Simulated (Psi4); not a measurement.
**doublet [C4H6]+ at 3 levels**

Aim: a comparison of 3 runs (UB2PLYP/def2-SVP, UDSD-PBEP86/def2-SVP, UMP3/def2-SVP) of doublet [C4H6]+. 

The calculation is run with Psi4 1.11.

1 further run of the same task is left out (set aside as unsound or not needed).

### 1 The structure to begin with

[C4H6]+ has 10 atoms, charge +1, and is taken as a doublet. SMILES of the parent species: `C=C1CC1`. The shape is that of a PBE0-D4/def2-TZVP optimisation. That shape belongs to the parent species and isn't relaxed for this state.

Bond lengths: C1–C2 1.314 Å, C2–C3 1.458 Å, C2–C4 1.458 Å, C3–C4 1.528 Å, C1–H5 1.085 Å, C1–H6 1.085 Å, C3–H7 1.085 Å, C3–H8 1.085 Å, C4–H9 1.085 Å, C4–H10 1.085 Å. Some angles: C1–C2–C3 148.4°, C1–C2–C4 148.4°, C3–C2–C4 63.2°, C2–C3–C4 58.4°, C2–C4–C3 58.4°, C2–C1–H5 121.2°, C2–C1–H6 121.2°, C2–C3–H7 118.7°, C2–C3–H8 118.7°, C4–C3–H7 117.7°.

### 2 The energy at UB2PLYP/def2-SVP (density fitting for correlation) (run 1)

c4h6.xyz

```xyz
10
C4H6
C     -1.246550     0.749310    -0.827290
C     -0.267200     0.160900    -0.177320
C      0.559730    -1.024530     0.014480
C      0.756050     0.233700     0.858730
H     -1.784520     0.237140    -1.617880
H     -1.546990     1.765000    -0.593050
H      0.122140    -1.892780     0.496620
H      1.316520    -1.257730    -0.727620
H      1.642590     0.831980     0.674530
H      0.448240     0.197000     1.898790
```

run.py

```python
import psi4

psi4.set_memory(2200000000)
psi4.set_num_threads(1)
psi4.set_output_file('run.log', False)

with open('c4h6.xyz') as f:
    atoms = ''.join(f.readlines()[2:])
mol = psi4.geometry('1 2\n' + atoms + 'symmetry c1\nno_reorient\nno_com')

options = {'basis': 'def2-SVP', 'reference': 'uks', 'puream': True, 'e_convergence': 1e-09, 'd_convergence': 1e-08, 'scf_type': 'pk', 'dft_radial_points': 99, 'dft_spherical_points': 590, 'num_frozen_docc': 4, 'maxiter': 100}
psi4.set_options(options)

energy_value = psi4.energy("b2plyp")
print(f'b2plyp energy: {energy_value:.10f} Eh')
```

On the command line:

```console
$ python run.py
```

run.log:

```text
[...]
  Running in c1 symmetry.
[...]
  Nuclear repulsion =  109.841328026257159
[...]
  Multiplicity = 2
[...]
  Nalpha       = 15
  Nbeta        = 14
[...]
    Number of basis functions: 86
[...]
   @UKS iter   1:  -155.05426877569673    3.31472e-02   4.57207e-03 ADIIS/DIIS
[...]
   @UKS iter  14:  -155.14424832629695   -1.43814e-11   6.09095e-09 DIIS
[...]
   @S^2 Observed:                7.526383683E-01
[...]
    Orbital Energies [Eh]
    ---------------------
    Alpha Occupied:
       1A    -10.950907     2A    -10.941306     3A    -10.857863
       4A    -10.857576     5A     -1.251080     6A     -1.130695
       7A     -0.924729     8A     -0.870841     9A     -0.804235
      10A     -0.788758    11A     -0.784674    12A     -0.652489
      13A     -0.628165    14A     -0.608451    15A     -0.599599
    Alpha Virtual:
      16A     -0.222183    17A     -0.061023    18A     -0.056463
      19A     -0.049405    20A     -0.012722    21A     -0.009140
      22A      0.035802    23A      0.055462    24A      0.072997
      25A      0.115181    26A      0.146401    27A      0.167333
[...]
  @UKS Final Energy:  -155.14424832629695
   => Energetics <=
    Nuclear Repulsion Energy =            109.8413280262571590
    One-Electron Energy =                -417.3091928423688159
    Two-Electron Energy =                 163.6202330107956584
    DFT Exchange-Correlation Energy =     -11.2966165209809297
    Empirical Dispersion Energy =           0.0000000000000000
    VV10 Nonlocal Energy =                  0.0000000000000000
    Total Energy =                       -155.1442483262969461
[...]
 Multipole Moments:
 ------------------------------------------------------------------------------------
     Multipole            Electronic (a.u.)      Nuclear  (a.u.)        Total (a.u.)
 ------------------------------------------------------------------------------------
 L = 1.  Multiply by 2.5417464519 to convert [e a0] to [Debye]
 Dipole X            :          1.2105433           -1.8705265           -0.6599832
 Dipole Y            :         -0.7311526            1.1279586            0.3968061
 Dipole Z            :          0.8035807           -1.2415690           -0.4379882
 Magnitude           :                                                    0.8859270
[...]
```

On the terminal:

```text
b2plyp energy: -155.3054397624 Eh
```

Wall time 44 s (1 thread of Intel Xeon Platinum 8259CL at 2.50GHz (Skylake/Cascade Lake), shared host); peak memory 0.95 GiB.

### 3 The energy at UDSD-PBEP86/def2-SVP (density fitting for correlation) (run 2)

input.dat

```
memory 2200 MB

molecule molecule1 {
  1 2
  C     -2.35563810     1.41599068    -1.56335153
  C     -0.50493482     0.30405693    -0.33508624
  C      1.05773640    -1.93608111     0.02736323
  C      1.42872744     0.44162900     1.62276451
  H     -3.37225406     0.44812965    -3.05735010
  H     -2.92338742     3.33536661    -1.12070208
  H      0.23081115    -3.57683581     0.93847579
  H      2.48786224    -2.37676524    -1.37500252
  H      3.10404524     1.57221434     1.27467696
  H      0.84705084     0.37227605     3.58819307
  units au
  symmetry c1
}

set {
  basis                def2-SVP
  reference            uks
  puream               true
  e_convergence        1e-09
  d_convergence        1e-08
  scf_type             pk
  dft_radial_points    99
  dft_spherical_points 590
  num_frozen_docc      4
  maxiter              100
}

energy("dsd-pbep86")
print_variables()
```

On the command line:

```console
$ psi4 -n 1 input.dat output.dat
```

output.dat:

```text
[...]
  Running in c1 symmetry.
[...]
  Nuclear repulsion =  109.841328048220618
[...]
  Multiplicity = 2
[...]
  Nalpha       = 15
  Nbeta        = 14
[...]
    Number of basis functions: 86
[...]
   @UKS iter   1:  -154.80213203695163   -7.26273e-04   3.72204e-03 DIIS/ADIIS
[...]
   @UKS iter  15:  -154.87159824658835   -1.77351e-11   7.99795e-09 DIIS
[...]
   @S^2 Observed:                7.535743845E-01
[...]
    Orbital Energies [Eh]
    ---------------------
    Alpha Occupied:
       1A    -11.192862     2A    -11.180974     3A    -11.095687
       4A    -11.095288     5A     -1.327033     6A     -1.199090
       7A     -0.981474     8A     -0.922363     9A     -0.849316
      10A     -0.833323    11A     -0.829735    12A     -0.689790
      13A     -0.663786    14A     -0.643777    15A     -0.633709
    Alpha Virtual:
      16A     -0.191595    17A     -0.030477    18A     -0.022675
      19A     -0.018726    20A      0.019163    21A      0.022857
      22A      0.071150    23A      0.088379    24A      0.109928
      25A      0.152103    26A      0.178712    27A      0.201846
[...]
  @UKS Final Energy:  -154.87159824658835
   => Energetics <=
    Nuclear Repulsion Energy =            109.8413280482206176
    One-Electron Energy =                -417.1581017523710102
    Two-Electron Energy =                 159.1738791017786241
    DFT Exchange-Correlation Energy =      -6.7287036442166208
    Empirical Dispersion Energy =           0.0000000000000000
    VV10 Nonlocal Energy =                  0.0000000000000000
    Total Energy =                       -154.8715982465883485
[...]
 Multipole Moments:
 ------------------------------------------------------------------------------------
     Multipole            Electronic (a.u.)      Nuclear  (a.u.)        Total (a.u.)
 ------------------------------------------------------------------------------------
 L = 1.  Multiply by 2.5417464519 to convert [e a0] to [Debye]
 Dipole X            :         -1.0144035            0.4120741           -0.6023293
 Dipole Y            :          0.6104981           -0.2484925            0.3620055
 Dipole Z            :         -0.6732119            0.2734950           -0.3997170
 Magnitude           :                                                    0.8084691
[...]
```

It took 42 s on 1 thread of Intel Xeon Platinum 8259CL at 2.50GHz (Skylake/Cascade Lake), shared host; peak memory 0.95 GiB.

### 4 A single-point energy at UMP3/def2-SVP (run 3)

job.inp

```
memory 2200 mb

molecule molecule1 {
  1 2
  C
  C 1 1.314463
  C 2 1.458028 1 148.38186
  C 2 1.457992 1 148.42113 3 -179.97703
  H 1 1.084787 2 121.23259 4 -179.99495
  H 1 1.084785 5 117.52188 2 -179.99236
  H 3 1.085266 2 118.69947 1 -73.37819
  H 3 1.085277 7 114.39593 2 -148.15507
  H 4 1.085275 2 118.69993 1 -73.4053
  H 4 1.085274 9 114.39247 2 -148.15121
  units angstrom
  symmetry c1
  no_reorient
  no_com
}

set {
  reference       uhf
  puream          true
  e_convergence   1e-09
  d_convergence   1e-08
  scf_type        pk
  num_frozen_docc 4
  maxiter         100
  mp_type         conv
}

result = energy("mp3/def2-SVP")
print_variables()
```

On the command line:

```console
$ psi4 -i job.inp -o job.out -n 1
```

job.out:

```text
[...]
  Running in c1 symmetry.
[...]
  Nuclear repulsion =  109.841319143534520
[...]
  Multiplicity = 2
[...]
  Nalpha       = 15
  Nbeta        = 14
[...]
    Number of basis functions: 86
[...]
   @UHF iter   1:  -154.38960702029502   -5.29231e-02   3.48016e-03 ADIIS/DIIS
[...]
   @UHF iter  16:  -154.46902529848197   -9.23706e-12   5.42560e-09 DIIS
[...]
   @S^2 Observed:                7.548435222E-01
[...]
    Orbital Energies [Eh]
    ---------------------
    Alpha Occupied:
       1A    -11.561855     2A    -11.549343     3A    -11.463166
       4A    -11.462612     5A     -1.423182     6A     -1.286097
       7A     -1.053718     8A     -0.987505     9A     -0.906426
      10A     -0.886383    11A     -0.886161    12A     -0.738729
      13A     -0.702521    14A     -0.687515    15A     -0.673539
    Alpha Virtual:
      16A     -0.132413    17A      0.012226    18A      0.023828
      19A      0.029358    20A      0.063082    21A      0.067522
      22A      0.125298    23A      0.130417    24A      0.174175
      25A      0.213742    26A      0.233495    27A      0.262136
[...]
  @UHF Final Energy:  -154.46902529848197
   => Energetics <=
    Nuclear Repulsion Energy =            109.8413191435345198
    One-Electron Energy =                -416.9706810058373776
    Two-Electron Energy =                 152.6603365638208913
    Total Energy =                       -154.4690252984819665
  UHF NO Occupations:
  HONO-2 :   13  A 1.9995225
  HONO-1 :   14  A 1.9988614
[...]
 Multipole Moments:
 ------------------------------------------------------------------------------------
     Multipole            Electronic (a.u.)      Nuclear  (a.u.)        Total (a.u.)
 ------------------------------------------------------------------------------------
 L = 1.  Multiply by 2.5417464519 to convert [e a0] to [Debye]
 Dipole X            :          0.0003466           -0.0003255            0.0000211
 Dipole Y            :          0.0008726           -0.0007444            0.0001282
 Dipole Z            :         -1.3834241            0.5534917           -0.8299324
 Magnitude           :                                                    0.8299325
[...]
	SCS-MP2 Total Energy (a.u.)        :  -154.95473410715735
	SOS-MP2 Total Energy (a.u.)        :  -154.95415350594754
[...]
	SOS-PI-MP2 Total Energy (a.u.)     :  -154.99147106036796
[...]
	MP2 Total Energy (a.u.)            :  -154.95589530957696
[...]
	SCS-MP3 Total Energy (a.u.)        :  -154.96537932418846
[...]
	MP3 Total Energy (a.u.)            :  -154.99847617770135
[...]
```

Run time: 17 s. Hardware: 1 thread of Intel Xeon Platinum 8259CL at 2.50GHz (Skylake/Cascade Lake), shared host; peak memory 0.64 GiB.

### 5 Overview of the runs

```
run                                                   level  fitting correlation         integration grid  energy (Eh)  HOMO energy (eV)  LUMO energy (eV)   ⟨S²⟩  wall time
  1      UB2PLYP/def2-SVP (density fitting for correlation)      density fitting  99 radial × 590 angular  -155.305440            -16.28            -10.21  0.753       44 s
  2  UDSD-PBEP86/def2-SVP (density fitting for correlation)      density fitting  99 radial × 590 angular  -155.130874            -17.21             -9.01  0.754       42 s
  3                                           UMP3/def2-SVP                 none                        –  -154.998476            -18.30             -6.99  0.755       17 s
```

### 6 Summary of results

```
                                                         quantity          value
                                              run 3: total energy  -154.99848 Eh
run 3: HOMO energy (Hartree–Fock orbitals) (highest over α and β)      -18.30 eV
 run 3: LUMO energy (Hartree–Fock orbitals) (lowest over α and β)       -6.99 eV
               run 3: correlation energy (4 core orbitals frozen)     -529.5 mEh
                         run 3: ⟨S²⟩ of the reference determinant          0.755
```

What this shows: Totals of different functionals can't be ranked against each other. All runs together took 1.7 min, the longest 44 s.
